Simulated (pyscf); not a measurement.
Structures and frequencies: ωB97X-D3(BJ)/def2-SVP in PySCF.

Question: For the elementary gas-phase step HO–SiH₂–O–Zr(OH)(OH)–Cl + H₂ → HO–Zr(OH)(OH)–Cl + HO–SiH₃ (singlet surface; O–Si, H–H broken, H–O, H–Si formed), what barrier and reaction energy does PBE/def2-TZVP give, measured from the separated reactants?

Answer: ΔE‡ = 52.6 kcal/mol, ΔE = +22.4 kcal/mol. ωB97M-D3(BJ)/def2-TZVP gives 59.9 kcal/mol and +25.0 kcal/mol. Zero-point energy shifts the barrier by +4.8 kcal/mol. It is a four-centre exchange, with an imaginary mode of 1155i cm⁻¹. On the reactant side the descent ends in an adduct with a O–Zr, Si–Zr contact (not fully relaxed), 0.8 kcal/mol under the separated species and 59.8 kcal/mol under the saddle at ωB97X-D3(BJ)/def2-TZVP. On the product side the descent ends in an adduct with a O–Zr, O–Si contact (not fully relaxed), 15.3 kcal/mol under the separated species and 43.4 kcal/mol under the saddle at ωB97X-D3(BJ)/def2-TZVP. In HO–SiH₂–O–Zr(OH)(OH)–Cl the hydroxyl O on Si also binds Zr datively; the four-membered ring this closes brings Si close to Zr without a Si–Zr bond. One saddle was located; it need not be the lowest between these sides. Elements past Kr carry the def2 core potentials, without spin-orbit coupling.
